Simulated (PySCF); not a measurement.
**Core-level binding energies of `CCNC(C)=O`**

Species: C4H9NO.
Atom-mapped SMILES: `[CH3:1][CH2:2][NH:3][C:4]([CH3:5])=[O:6]`

Geometry (GFN2-xTB, Å), atoms numbered from 1 in this order:
```
atom  x, y, z in Å
C1    -2.1841   -0.2051    0.2364
C2    -1.2022   -0.0455   -0.9196
N3     0.1547   -0.3325   -0.5132
C4     1.1285    0.6077   -0.4717
C5     2.4501    0.0810    0.0526
O6     0.9567    1.7508   -0.8334
H7    -2.1746   -1.2272    0.6113
H8    -1.9200    0.4667    1.0494
H9    -3.1909    0.0306   -0.0968
H10   -1.2011    0.9853   -1.2801
H11   -1.4818   -0.7106   -1.7445
H12    0.3446   -1.2563   -0.1586
H13    2.3334   -0.2713    1.0753
H14    2.7960   -0.7443   -0.5657
H15    3.1863    0.8787    0.0309
```

Method used: PySCF, delta-SCF UKS SCAN, pcX-2 on the ionised atom, pcseg-1 elsewhere, spin-free X2C. Each binding energy is the total energy of the core-ionised species, with the hole localised on one atom, minus that of the ground state; both are solved self-consistently, so orbital relaxation is included.

Task: List the computed XPS lines with their assignment.

Result: 
| atom(s) | environment | level | binding energy (eV) | above the level's lowest (eV) | count |
| --- | --- | --- | --- | --- | --- |
| C1 | methyl carbon | C 1s | 290.75 | 0.00 | 1 |
| C2 | sp3 carbon bound to nitrogen | C 1s | 291.69 | +0.94 | 1 |
| N3 | amide nitrogen | N 1s | 405.60 | 0.00 | 1 |
| C4 | amide carbonyl carbon | C 1s | 293.44 | +2.69 | 1 |
| C5 | methyl carbon next to a carbonyl | C 1s | 290.92 | +0.17 | 1 |
| O6 | amide oxygen | O 1s | 536.66 | 0.00 | 1 |

The listed C 1s values span 2.69 eV, from C1 (bonded to C and 3 H) to C4 (bonded to O (double bond), N and C). The widest gap between neighbouring values is 1.75 eV, between 291.69 and 293.44 eV. Summing the Pauling electronegativity differences to the bonded atoms, each weighted by its formal bond order, gives -1.05 for the lowest site and +2.27 for the highest; no listed site has a larger sum than the highest.

Task: Give the binding energy of C 1s of C5 in hartree and in kJ/mol.

Result: 290.92 eV = 10.6911 Eh = 28070 kJ/mol.

Isolated species at its GFN2-xTB geometry (one conformer only).

Run time: the PySCF run behind this (15 atoms in its input) took 60 s of wall time on one thread (processor not recorded).
